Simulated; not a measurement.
Species: C4H6, SMILES `C1[C@H]2C[C@@H]12` (charge 0, multiplicity 1).

Q: Give a relaxed geometry from B3LYP-D3(BJ)/def2-TZVP.

A: the end point of this relaxation (outside a Z-matrix the atoms follow the SMILES, hydrogens last).
Bonded distances (Å): C1–C2 1.495, C1–C4 1.495, C1–H5 1.085, C1–H6 1.090, C2–C3 1.495, C2–C4 1.485, C2–H7 1.076, C3–C4 1.495, C3–H8 1.090, C3–H9 1.085, C4–H10 1.076. Bond angles (°): C2–C1–C4 59.6, C2–C1–H5 116.9, C2–C1–H6 119.2, C4–C1–H5 116.9, C4–C1–H6 119.2, H5–C1–H6 114.4, C1–C2–C3 98.7, C1–C2–C4 60.2, C1–C2–H7 129.9, C3–C2–C4 60.2, C3–C2–H7 129.9, C4–C2–H7 129.4, C2–C3–C4 59.6, C2–C3–H8 119.2, C2–C3–H9 116.9, C4–C3–H8 119.2, C4–C3–H9 116.9, H8–C3–H9 114.4, C1–C4–C2 60.2, C1–C4–C3 98.7, C1–C4–H10 129.9, C2–C4–C3 60.2, C2–C4–H10 129.4, C3–C4–H10 129.9.
